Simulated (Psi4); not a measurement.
C2H5O, charge -1, singlet, at the geometry of the source list (a gas-phase anion, which may not be bound at this level); HF/3-21G in Psi4.

Psi4 was given this input:
```
memory 2 GB

molecule {
-1 1
  C     1.12145800   -0.48206800    0.00000000
  C    -0.04672300    0.47777600    0.00000000
  O    -1.23680600   -0.30935500    0.00000000
  H    -1.99334600    0.29984000    0.00000000
  H    -0.00416600    1.12582200    0.88693300
  H    -0.00416600    1.12582200   -0.88693300
  H     1.08187600   -1.11892000    0.88588100
  H     1.08187600   -1.11892000   -0.88588100
}

set basis 3-21g

energy('scf')
print_variables()
```

Output, abridged:

```
   => Loading Basis Set <=

    Name: 3-21G
    Role: ORBITAL
    Keyword: BASIS

         ---------------------------------------------------------
                                   SCF
               by Justin Turney, Rob Parrish, Andy Simmonett
                          and Daniel G. A. Smith
                              RHF Reference
         ---------------------------------------------------------

  ==> Geometry <==

    Molecular point group: cs
    Full point group: Cs

    Geometry (in Angstrom), charge = -1, multiplicity = 1:

       Center              X                  Y                   Z               Mass
    ------------   -----------------  -----------------  -----------------  -----------------
         C            1.270732730169    -0.378068612858     0.000000000000    12.000000000000
         C            0.102551730169     0.581775387142     0.000000000000    12.000000000000
         O           -1.087531269831    -0.205355612858     0.000000000000    15.994914619570
         H           -1.844071269831     0.403839387142     0.000000000000     1.007825032230
         H            0.145108730169     1.229821387142     0.886933000000     1.007825032230
         H            0.145108730169     1.229821387142    -0.886933000000     1.007825032230
         H            1.231150730169    -1.014920612858     0.885881000000     1.007825032230
         H            1.231150730169    -1.014920612858    -0.885881000000     1.007825032230

  Running in cs symmetry.

  Rotational constants: A =      1.17571  B =      0.34627  C =      0.29738 [cm^-1]
  Rotational constants: A =  35246.79717  B =  10381.03996  C =   8915.37096 [MHz]
  Nuclear repulsion =   75.034058996990254

  Charge       = -1
  Multiplicity = 1
  Electrons    = 26
  Nalpha       = 13
  Nbeta        = 13

  ==> Algorithm <==

  SCF Algorithm Type is DF.
  DIIS enabled.
  MOM disabled.
  Fractional occupation disabled.
  Guess Type is SAD.
  Energy threshold   = 1.00e-06
  Density threshold  = 1.00e-06
  Integral threshold = 1.00e-12

  ==> Primary Basis <==

  Basis Set: 3-21G
    Blend: 3-21G
    Number of shells: 25
    Number of basis functions: 37
    Number of Cartesian functions: 37
    Spherical Harmonics?: false
    Max angular momentum: 1

   => Loading Basis Set <=

    Name: (3-21G AUX)
    Role: JKFIT
    Keyword: DF_BASIS_SCF

  ==> Integral Setup <==

  SCF_SUBTYPE=INCORE selected. In-core MEM_DF algorithm will be used.
  Using in-core AOs.

[...]
   @DF-RHF iter   1:  -152.34582705113741   -6.63048e-01   1.81861e-02 ADIIS/DIIS
   @DF-RHF iter   2:  -152.47349840139725   -1.27671e-01   8.47143e-03 ADIIS/DIIS
   @DF-RHF iter   3:  -152.49718106590421   -2.36827e-02   1.00404e-03 ADIIS/DIIS
   @DF-RHF iter   4:  -152.49799711452144   -8.16049e-04   3.87218e-04 ADIIS/DIIS
   @DF-RHF iter   5:  -152.49806976916346   -7.26546e-05   9.21594e-05 DIIS
   @DF-RHF iter   6:  -152.49807905376196   -9.28460e-06   2.15523e-05 DIIS
   @DF-RHF iter   7:  -152.49807967051993   -6.16758e-07   7.12527e-06 DIIS
   @DF-RHF iter   8:  -152.49807972147835   -5.09584e-08   1.66972e-06 DIIS
   @DF-RHF iter   9:  -152.49807972560455   -4.12621e-09   2.94075e-07 DIIS
  Energy and wave function converged.

  ==> Post-Iterations <==

    Orbital Energies [Eh]
    ---------------------

    Doubly Occupied:

[...]
      10Ap     0.016258

    Virtual:

[...]
    Final Occupation by Irrep:
             Ap   App
    DOCC [    10,    3 ]
    NA   [    10,    3 ]
    NB   [    10,    3 ]

  @DF-RHF Final Energy:  -152.49807972560455

   => Energetics <=

    Nuclear Repulsion Energy =             75.0340589969902538
    One-Electron Energy =                -362.7553844522897748
    Two-Electron Energy =                 135.2232457296949519
    Total Energy =                       -152.4980797256045548

Computation Completed

Properties will be evaluated at   0.000000,   0.000000,   0.000000 [a0]

Properties computed using the SCF density matrix

 Multipole Moments:

 ------------------------------------------------------------------------------------
     Multipole            Electronic (a.u.)      Nuclear  (a.u.)        Total (a.u.)
 ------------------------------------------------------------------------------------

 L = 1.  Multiply by 2.5417464519 to convert [e a0] to [Debye]
 Dipole X            :         -2.9590200            0.8464164           -2.1126036
 Dipole Y            :          0.1625496            0.7805262            0.9430758
 Dipole Z            :          0.0000000            0.0000000            0.0000000
 Magnitude           :                                                    2.3135440

 ------------------------------------------------------------------------------------

  Variable Map:
  ----------------------------------------------------------------------------
[...]
  Array Variable Map:
  ----------------------------------------------------------------------------
[...]
[...]
```
